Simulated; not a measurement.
How the band gap of Al2CdS4 (I-4, No. 82) moves with the method

No measured value is used here.

```json
[
 {"level (code)": "LDA", "value (eV)": "2.88", "cell (Å³/atom)": "21.31"},
 {"level (code)": "BLYP", "value (eV)": "2.41", "cell (Å³/atom)": "24.60"},
 {"level (code)": "PBEsol", "value (eV)": "2.82", "cell (Å³/atom)": "22.11"},
 {"level (code)": "PBEsol-D3(BJ)", "value (eV)": "2.97", "cell (Å³/atom)": "21.16"},
 {"level (code)": "rVV10", "value (eV)": "2.61", "cell (Å³/atom)": "22.93"},
 {"level (code)": "r²SCAN", "value (eV)": "3.36", "cell (Å³/atom)": "22.75"},
 {"level (code)": "r²SCAN-D4", "value (eV)": "3.43", "cell (Å³/atom)": "22.37"},
 {"level (code)": "r²SCAN+rVV10", "value (eV)": "3.40", "cell (Å³/atom)": "22.32"},
 {"level (code)": "HSE06", "value (eV)": "3.92", "cell (Å³/atom)": "22.88"}
]
```

Computed values are for a static lattice. Spin–orbit coupling is included only where a level's name says +SOC; with heavier elements it mostly lowers gaps and can invert bands.  Each level is taken at its own relaxed cell. Cutoffs and k meshes differ between the levels. The program's density-functional and Hartree–Fock values are scalar-relativistic unless marked +SOC, with PAW data made under PBE.

The program is a first-principles code.
